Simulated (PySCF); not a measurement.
C2H5O2, charge +1, singlet, at the geometry of the source list. Base run: R2SCAN/def2-SVP (PySCF).

Input for PySCF:
```python
from pyscf import gto, scf, dft

mol = gto.M(
    atom='''
C    -0.07943100    0.61048000   -0.06917100
O     0.08695300    1.81600400   -0.06917100
O    -1.31588000    0.04088400   -0.06917100
H    -1.94707700    0.78950200   -0.06917100
C     0.99434500   -0.43682800   -0.06917100
H     1.96875800    0.04778500   -0.06917100
H     0.88923000   -1.07243300    0.81257600
H     0.88923000   -1.07243300   -0.95091800
H    -1.48613000   -0.72296300    0.55336600
''',
    basis='def2-svp',
    charge=1,
    verbose=4,
)

mf = dft.RKS(mol)
mf.xc = 'r2scan'
mf.kernel()
mf.analyze()
```

Variants of this job, named by their change:

```
change                                ΔE vs base (mEh)  grid points  electrons on the grid
------------------------------------  ----------------  -----------  ---------------------
base                                             0.000       105440               31.99997
grids.radi_method = delley                      -0.001       113576               31.99997
grids.prune = dft.gen_grid.sg1_prune            -0.034        47000               32.00019
grids.atom_grid = (75, 302)                      0.000       130592               31.99997
grids.radi_method = mura_knowles                -0.005       100904               31.99997
small_rho_cutoff = 0                             0.000       105440               31.99997
grids.level = 0                                 66.121         7448               31.98604
grids.prune = off                                0.000       166104               31.99997
grids.radi_method = gauss_chebyshev              0.007       103248               31.99997
grids.level = 7                                 -0.016       597280               32.00000
grids.becke_scheme = stratmann                  -0.002       105440               31.99997
```
